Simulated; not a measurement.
Molecular dynamics of AlH$_{5}$O

Input:

```yaml
crystal:
  periodic: [false, false, false]
  atoms:
    - { symbol: O, position_ang: [-0.116472, -1.10225, -0.140753] }
    - { symbol: Al, position_ang: [0.147948, 0.823681, -0.160563] }
    - { symbol: H, position_ang: [-1.063581, -1.433851, -0.197803] }
    - { symbol: H, position_ang: [0.255889, -1.601541, 0.603615] }
    - { symbol: H, position_ang: [-0.030946, 1.288229, -1.673616] }
    - { symbol: H, position_ang: [-1.218437, 1.222367, 0.68061] }
    - { symbol: H, position_ang: [1.464121, 0.789002, 0.790563] }
basis:
  gaussian: { orbitals: def2-SVP }
hamiltonian:
  xc: pbe
md:
  timestep: 0.5
  n_steps: 166
  ensemble: nve
  temperature: 300.0
  initial_velocities: maxwell_boltzmann
  seed: 73974
```

Launched with:

```bash
$ dft run input.yaml --threads 1 --pin off --max-ram 2048MiB --backend cpu --events-out ev --progress --plain --runs-dir out
```

It goes on from the last frame of an earlier run, with new velocities.

Output, in part (one step line in 2, the closing report, with atoms numbered from 0):

```
md step     0: t =     0.00 fs  T =   300.0 K  F+E_penalty+E_count = -8715.04479364 eV  E_kin = 0.193890 eV  conserved = -8714.85090364 eV  (22 SCF iters)
md step     2: t =     1.00 fs  T =   328.6 K  F+E_penalty+E_count = -8715.06366620 eV  E_kin = 0.212359 eV  conserved = -8714.85130712 eV  (25 SCF iters)
md step     4: t =     2.00 fs  T =   314.4 K  F+E_penalty+E_count = -8715.05413229 eV  E_kin = 0.203217 eV  conserved = -8714.85091560 eV  (25 SCF iters)
md step     6: t =     3.00 fs  T =   290.4 K  F+E_penalty+E_count = -8715.03796027 eV  E_kin = 0.187682 eV  conserved = -8714.85027820 eV  (25 SCF iters)
md step     8: t =     4.00 fs  T =   305.1 K  F+E_penalty+E_count = -8715.04780124 eV  E_kin = 0.197155 eV  conserved = -8714.85064646 eV  (25 SCF iters)
md step    10: t =     5.00 fs  T =   329.8 K  F+E_penalty+E_count = -8715.06449510 eV  E_kin = 0.213174 eV  conserved = -8714.85132156 eV  (25 SCF iters)
md step    12: t =     6.00 fs  T =   312.6 K  F+E_penalty+E_count = -8715.05309325 eV  E_kin = 0.202065 eV  conserved = -8714.85102848 eV  (25 SCF iters)
md step    14: t =     7.00 fs  T =   277.1 K  F+E_penalty+E_count = -8715.02947229 eV  E_kin = 0.179114 eV  conserved = -8714.85035826 eV  (25 SCF iters)
md step    16: t =     8.00 fs  T =   279.2 K  F+E_penalty+E_count = -8715.03084893 eV  E_kin = 0.180441 eV  conserved = -8714.85040825 eV  (25 SCF iters)
md step    18: t =     9.00 fs  T =   315.7 K  F+E_penalty+E_count = -8715.05509851 eV  E_kin = 0.204067 eV  conserved = -8714.85103152 eV  (25 SCF iters)
md step    20: t =    10.00 fs  T =   333.4 K  F+E_penalty+E_count = -8715.06682238 eV  E_kin = 0.215491 eV  conserved = -8714.85133128 eV  (25 SCF iters)
md step    22: t =    11.00 fs  T =   307.8 K  F+E_penalty+E_count = -8715.04972101 eV  E_kin = 0.198925 eV  conserved = -8714.85079555 eV  (25 SCF iters)
md step    24: t =    12.00 fs  T =   284.3 K  F+E_penalty+E_count = -8715.03397049 eV  E_kin = 0.183722 eV  conserved = -8714.85024800 eV  (25 SCF iters)
md step    26: t =    13.00 fs  T =   304.4 K  F+E_penalty+E_count = -8715.04754421 eV  E_kin = 0.196726 eV  conserved = -8714.85081855 eV  (25 SCF iters)
md step    28: t =    14.00 fs  T =   324.2 K  F+E_penalty+E_count = -8715.06091147 eV  E_kin = 0.209560 eV  conserved = -8714.85135151 eV  (25 SCF iters)
md step    30: t =    15.00 fs  T =   301.3 K  F+E_penalty+E_count = -8715.04557290 eV  E_kin = 0.194739 eV  conserved = -8714.85083404 eV  (25 SCF iters)
md step    32: t =    16.00 fs  T =   275.0 K  F+E_penalty+E_count = -8715.02805513 eV  E_kin = 0.177748 eV  conserved = -8714.85030675 eV  (25 SCF iters)
md step    34: t =    17.00 fs  T =   289.2 K  F+E_penalty+E_count = -8715.03750042 eV  E_kin = 0.186900 eV  conserved = -8714.85060054 eV  (25 SCF iters)
md step    36: t =    18.00 fs  T =   320.8 K  F+E_penalty+E_count = -8715.05849959 eV  E_kin = 0.207346 eV  conserved = -8714.85115383 eV  (23 SCF iters)
md step    38: t =    19.00 fs  T =   322.1 K  F+E_penalty+E_count = -8715.05937944 eV  E_kin = 0.208165 eV  conserved = -8714.85121435 eV  (25 SCF iters)
md step    40: t =    20.00 fs  T =   289.3 K  F+E_penalty+E_count = -8715.03757734 eV  E_kin = 0.186963 eV  conserved = -8714.85061449 eV  (25 SCF iters)
md step    42: t =    21.00 fs  T =   272.9 K  F+E_penalty+E_count = -8715.02668384 eV  E_kin = 0.176393 eV  conserved = -8714.85029070 eV  (25 SCF iters)
md step    44: t =    22.00 fs  T =   297.1 K  F+E_penalty+E_count = -8715.04295277 eV  E_kin = 0.192020 eV  conserved = -8714.85093281 eV  (26 SCF iters)
md step    46: t =    23.00 fs  T =   311.7 K  F+E_penalty+E_count = -8715.05270441 eV  E_kin = 0.201431 eV  conserved = -8714.85127311 eV  (26 SCF iters)
md step    48: t =    24.00 fs  T =   288.7 K  F+E_penalty+E_count = -8715.03729113 eV  E_kin = 0.186604 eV  conserved = -8714.85068729 eV  (25 SCF iters)
md step    50: t =    25.00 fs  T =   273.9 K  F+E_penalty+E_count = -8715.02728368 eV  E_kin = 0.176994 eV  conserved = -8714.85029018 eV  (25 SCF iters)
md step    52: t =    26.00 fs  T =   300.5 K  F+E_penalty+E_count = -8715.04489161 eV  E_kin = 0.194219 eV  conserved = -8714.85067299 eV  (25 SCF iters)
md step    54: t =    27.00 fs  T =   337.6 K  F+E_penalty+E_count = -8715.06938151 eV  E_kin = 0.218200 eV  conserved = -8714.85118107 eV  (25 SCF iters)
md step    56: t =    28.00 fs  T =   341.2 K  F+E_penalty+E_count = -8715.07163205 eV  E_kin = 0.220493 eV  conserved = -8714.85113912 eV  (25 SCF iters)
md step    58: t =    29.00 fs  T =   316.5 K  F+E_penalty+E_count = -8715.05508043 eV  E_kin = 0.204549 eV  conserved = -8714.85053176 eV  (25 SCF iters)
md step    60: t =    30.00 fs  T =   313.2 K  F+E_penalty+E_count = -8715.05284655 eV  E_kin = 0.202419 eV  conserved = -8714.85042786 eV  (25 SCF iters)
md step    62: t =    31.00 fs  T =   337.4 K  F+E_penalty+E_count = -8715.06921447 eV  E_kin = 0.218057 eV  conserved = -8714.85115789 eV  (25 SCF iters)
md step    64: t =    32.00 fs  T =   332.8 K  F+E_penalty+E_count = -8715.06634581 eV  E_kin = 0.215105 eV  conserved = -8714.85124066 eV  (25 SCF iters)
md step    66: t =    33.00 fs  T =   292.7 K  F+E_penalty+E_count = -8715.03965634 eV  E_kin = 0.189155 eV  conserved = -8714.85050126 eV  (25 SCF iters)
md step    68: t =    34.00 fs  T =   274.9 K  F+E_penalty+E_count = -8715.02800234 eV  E_kin = 0.177672 eV  conserved = -8714.85033069 eV  (25 SCF iters)
md step    70: t =    35.00 fs  T =   295.3 K  F+E_penalty+E_count = -8715.04172815 eV  E_kin = 0.190835 eV  conserved = -8714.85089351 eV  (25 SCF iters)
md step    72: t =    36.00 fs  T =   308.1 K  F+E_penalty+E_count = -8715.05034328 eV  E_kin = 0.199100 eV  conserved = -8714.85124359 eV  (25 SCF iters)
md step    74: t =    37.00 fs  T =   283.5 K  F+E_penalty+E_count = -8715.03413590 eV  E_kin = 0.183220 eV  conserved = -8714.85091583 eV  (23 SCF iters)
md step    76: t =    38.00 fs  T =   251.4 K  F+E_penalty+E_count = -8715.01283402 eV  E_kin = 0.162503 eV  conserved = -8714.85033143 eV  (25 SCF iters)
md step    78: t =    39.00 fs  T =   258.9 K  F+E_penalty+E_count = -8715.01788086 eV  E_kin = 0.167315 eV  conserved = -8714.85056543 eV  (25 SCF iters)
md step    80: t =    40.00 fs  T =   285.5 K  F+E_penalty+E_count = -8715.03578674 eV  E_kin = 0.184506 eV  conserved = -8714.85128089 eV  (25 SCF iters)
md step    82: t =    41.00 fs  T =   274.1 K  F+E_penalty+E_count = -8715.02822833 eV  E_kin = 0.177128 eV  conserved = -8714.85110053 eV  (25 SCF iters)
md step    84: t =    42.00 fs  T =   237.2 K  F+E_penalty+E_count = -8715.00370919 eV  E_kin = 0.153331 eV  conserved = -8714.85037793 eV  (25 SCF iters)
md step    86: t =    43.00 fs  T =   232.6 K  F+E_penalty+E_count = -8715.00068012 eV  E_kin = 0.150303 eV  conserved = -8714.85037675 eV  (25 SCF iters)
md step    88: t =    44.00 fs  T =   262.8 K  F+E_penalty+E_count = -8715.02076349 eV  E_kin = 0.169850 eV  conserved = -8714.85091399 eV  (25 SCF iters)
md step    90: t =    45.00 fs  T =   283.5 K  F+E_penalty+E_count = -8715.03436449 eV  E_kin = 0.183237 eV  conserved = -8714.85112768 eV  (26 SCF iters)
md step    92: t =    46.00 fs  T =   275.6 K  F+E_penalty+E_count = -8715.02887823 eV  E_kin = 0.178112 eV  conserved = -8714.85076657 eV  (25 SCF iters)
md step    94: t =    47.00 fs  T =   269.7 K  F+E_penalty+E_count = -8715.02465917 eV  E_kin = 0.174303 eV  conserved = -8714.85035667 eV  (25 SCF iters)
md step    96: t =    48.00 fs  T =   296.8 K  F+E_penalty+E_count = -8715.04257385 eV  E_kin = 0.191828 eV  conserved = -8714.85074624 eV  (25 SCF iters)
md step    98: t =    49.00 fs  T =   324.5 K  F+E_penalty+E_count = -8715.06104918 eV  E_kin = 0.209706 eV  conserved = -8714.85134325 eV  (26 SCF iters)
md step   100: t =    50.00 fs  T =   307.1 K  F+E_penalty+E_count = -8715.04947878 eV  E_kin = 0.198506 eV  conserved = -8714.85097264 eV  (26 SCF iters)
md step   102: t =    51.00 fs  T =   275.1 K  F+E_penalty+E_count = -8715.02811709 eV  E_kin = 0.177805 eV  conserved = -8714.85031173 eV  (25 SCF iters)
md step   104: t =    52.00 fs  T =   281.5 K  F+E_penalty+E_count = -8715.03249788 eV  E_kin = 0.181949 eV  conserved = -8714.85054914 eV  (25 SCF iters)
md step   106: t =    53.00 fs  T =   309.4 K  F+E_penalty+E_count = -8715.05109779 eV  E_kin = 0.199974 eV  conserved = -8714.85112409 eV  (25 SCF iters)
md step   108: t =    54.00 fs  T =   310.2 K  F+E_penalty+E_count = -8715.05161927 eV  E_kin = 0.200451 eV  conserved = -8714.85116801 eV  (25 SCF iters)
md step   110: t =    55.00 fs  T =   279.5 K  F+E_penalty+E_count = -8715.03129391 eV  E_kin = 0.180621 eV  conserved = -8714.85067310 eV  (25 SCF iters)
md step   112: t =    56.00 fs  T =   260.2 K  F+E_penalty+E_count = -8715.01854512 eV  E_kin = 0.168189 eV  conserved = -8714.85035599 eV  (23 SCF iters)
md step   114: t =    57.00 fs  T =   277.0 K  F+E_penalty+E_count = -8715.02985904 eV  E_kin = 0.178997 eV  conserved = -8714.85086222 eV  (25 SCF iters)
md step   116: t =    58.00 fs  T =   288.2 K  F+E_penalty+E_count = -8715.03755041 eV  E_kin = 0.186232 eV  conserved = -8714.85131832 eV  (25 SCF iters)
md step   118: t =    59.00 fs  T =   257.4 K  F+E_penalty+E_count = -8715.01716371 eV  E_kin = 0.166349 eV  conserved = -8714.85081503 eV  (25 SCF iters)
md step   120: t =    60.00 fs  T =   222.9 K  F+E_penalty+E_count = -8714.99434164 eV  E_kin = 0.144035 eV  conserved = -8714.85030635 eV  (25 SCF iters)
md step   122: t =    61.00 fs  T =   225.4 K  F+E_penalty+E_count = -8714.99633725 eV  E_kin = 0.145699 eV  conserved = -8714.85063803 eV  (25 SCF iters)
md step   124: t =    62.00 fs  T =   241.1 K  F+E_penalty+E_count = -8715.00689966 eV  E_kin = 0.155854 eV  conserved = -8714.85104611 eV  (25 SCF iters)
md step   126: t =    63.00 fs  T =   235.3 K  F+E_penalty+E_count = -8715.00301649 eV  E_kin = 0.152052 eV  conserved = -8714.85096464 eV  (25 SCF iters)
md step   128: t =    64.00 fs  T =   214.9 K  F+E_penalty+E_count = -8714.98945762 eV  E_kin = 0.138907 eV  conserved = -8714.85055091 eV  (25 SCF iters)
md step   130: t =    65.00 fs  T =   216.8 K  F+E_penalty+E_count = -8714.99048187 eV  E_kin = 0.140122 eV  conserved = -8714.85035989 eV  (25 SCF iters)
md step   132: t =    66.00 fs  T =   254.8 K  F+E_penalty+E_count = -8715.01553054 eV  E_kin = 0.164678 eV  conserved = -8714.85085281 eV  (25 SCF iters)
md step   134: t =    67.00 fs  T =   287.4 K  F+E_penalty+E_count = -8715.03700765 eV  E_kin = 0.185725 eV  conserved = -8714.85128235 eV  (24 SCF iters)
md step   136: t =    68.00 fs  T =   280.7 K  F+E_penalty+E_count = -8715.03223682 eV  E_kin = 0.181422 eV  conserved = -8714.85081445 eV  (24 SCF iters)
md step   138: t =    69.00 fs  T =   271.1 K  F+E_penalty+E_count = -8715.02557624 eV  E_kin = 0.175232 eV  conserved = -8714.85034378 eV  (24 SCF iters)
md step   140: t =    70.00 fs  T =   296.3 K  F+E_penalty+E_count = -8715.04218069 eV  E_kin = 0.191474 eV  conserved = -8714.85070715 eV  (24 SCF iters)
md step   142: t =    71.00 fs  T =   329.2 K  F+E_penalty+E_count = -8715.06391768 eV  E_kin = 0.212792 eV  conserved = -8714.85112553 eV  (25 SCF iters)
md step   144: t =    72.00 fs  T =   334.0 K  F+E_penalty+E_count = -8715.06688163 eV  E_kin = 0.215841 eV  conserved = -8714.85104024 eV  (24 SCF iters)
md step   146: t =    73.00 fs  T =   317.2 K  F+E_penalty+E_count = -8715.05561448 eV  E_kin = 0.204980 eV  conserved = -8714.85063450 eV  (25 SCF iters)
md step   148: t =    74.00 fs  T =   314.2 K  F+E_penalty+E_count = -8715.05354539 eV  E_kin = 0.203079 eV  conserved = -8714.85046662 eV  (25 SCF iters)
md step   150: t =    75.00 fs  T =   337.0 K  F+E_penalty+E_count = -8715.06875985 eV  E_kin = 0.217799 eV  conserved = -8714.85096074 eV  (23 SCF iters)
md step   152: t =    76.00 fs  T =   344.9 K  F+E_penalty+E_count = -8715.07419402 eV  E_kin = 0.222879 eV  conserved = -8714.85131522 eV  (25 SCF iters)
md step   154: t =    77.00 fs  T =   311.6 K  F+E_penalty+E_count = -8715.05217008 eV  E_kin = 0.201411 eV  conserved = -8714.85075880 eV  (25 SCF iters)
md step   156: t =    78.00 fs  T =   281.3 K  F+E_penalty+E_count = -8715.03212743 eV  E_kin = 0.181785 eV  conserved = -8714.85034229 eV  (25 SCF iters)
md step   158: t =    79.00 fs  T =   287.4 K  F+E_penalty+E_count = -8715.03653175 eV  E_kin = 0.185752 eV  conserved = -8714.85078015 eV  (25 SCF iters)
md step   160: t =    80.00 fs  T =   296.8 K  F+E_penalty+E_count = -8715.04293672 eV  E_kin = 0.191803 eV  conserved = -8714.85113420 eV  (25 SCF iters)
md step   162: t =    81.00 fs  T =   277.3 K  F+E_penalty+E_count = -8715.03014473 eV  E_kin = 0.179197 eV  conserved = -8714.85094809 eV  (24 SCF iters)
md step   164: t =    82.00 fs  T =   243.4 K  F+E_penalty+E_count = -8715.00783648 eV  E_kin = 0.157310 eV  conserved = -8714.85052657 eV  (25 SCF iters)
md step   166: t =    83.00 fs  T =   231.8 K  F+E_penalty+E_count = -8715.00020887 eV  E_kin = 0.149801 eV  conserved = -8714.85040770 eV  (23 SCF iters)
Total energy: -8715.00024488 eV, -320.2703517600 hartree
Atom 0 at    -0.092173    -1.177787    -0.085550 Å, force    -1.348696     0.282204     1.514311 eV/Å
Atom 1 at     0.158568     0.846060    -0.141444 Å, force    -0.661882     0.495505    -0.495770 eV/Å
Atom 2 at    -0.293397    -1.449181    -0.984972 Å, force     0.052253    -0.262333    -1.039276 eV/Å
Atom 3 at    -1.027772    -1.111712     0.303639 Å, force     1.253078    -0.233414    -0.225672 eV/Å
Atom 4 at    -0.548307     0.904824    -1.628245 Å, force     0.460388     0.038374     0.021490 eV/Å
Atom 5 at    -1.022654     1.217324     0.887860 Å, force    -0.005050    -0.176945     0.313044 eV/Å
Atom 6 at     1.629240     1.302855     0.237145 Å, force     0.249909    -0.143391    -0.088126 eV/Å
Dipole moment:    -0.241331    -0.811095    -0.114115 e Å
```

The run went to its last step. The conserved energy stayed within 0.094 meV per atom of its start (net change 0.071 meV per atom), so the integration is sound. A run of 0.083 ps of so small a system gives no equilibrium averages.

The same pairs are bonded in the first frame and the last. Pairs count as bonded within 1.25 times the sum of covalent radii (0.12 Å more for H–H).

Last frame:

```xyz
7
Properties=species:S:1:pos:R:3
O -0.092 -1.178 -0.086
Al 0.159 0.846 -0.141
H -0.293 -1.449 -0.985
H -1.028 -1.112 0.304
H -0.548 0.905 -1.628
H -1.023 1.217 0.888
H 1.629 1.303 0.237
```

Run time: 2.6 min on 1 thread of Arm Neoverse V2, with other jobs on the host, peak memory 0.092 GiB.
